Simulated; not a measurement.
Pulling on the C1–C2 bond in C2H4 (SMILES C=C) (multiplicity 1 held, fragments rigid). Energies count from the point at 1.325 Å.
Geometry at that point (charge 0, multiplicity 1):
```json
[
 {"atom": "C", "x (Å)": "-0.6620", "y (Å)": "-0.0050", "z (Å)": "-0.0185"},
 {"atom": "C", "x (Å)": "0.6620", "y (Å)": "0.0050", "z (Å)": "0.0185"},
 {"atom": "H", "x (Å)": "-1.2392", "y (Å)": "0.9118", "z (Å)": "-0.0078"},
 {"atom": "H", "x (Å)": "-1.2238", "y (Å)": "-0.9303", "z (Å)": "-0.0610"},
 {"atom": "H", "x (Å)": "1.2392", "y (Å)": "-0.9118", "z (Å)": "0.0078"},
 {"atom": "H", "x (Å)": "1.2238", "y (Å)": "0.9303", "z (Å)": "0.0610"}
]
```

R- and RO- levels are restricted; in cc, def2 and unpolarised 6-31G sets they are followed outwards from rest. Unrestricted levels (U-) break spin symmetry where that is lower. Active spaces are followed from a long bond inwards. Curves can end on different states.

Cores are frozen in the correlated methods.

Run with an electronic-structure code. Each number belongs to the level named beside it.

Question: Estimate the energy at R = 4.239 Å that FIC-MRCISD+Q on CASSCF(4,4)/cc-pVDZ returns for this input.

Answer: 174.7 kcal/mol

Question: Predict the energy at R = 4.239 Å from R-MP2/cc-pVDZ.

Answer: 14.3 kcal/mol

Question: Give the energy at R = 4.239 Å at the level U-CCSD(T)/cc-pVDZ.

Answer: 175.2 kcal/mol

Doubts at one or more of the structures used: a restricted determinant that unrestricted orbitals would lower (R-MP2/cc-pVDZ); a spin-contaminated determinant (U-CCSD(T)/cc-pVDZ).
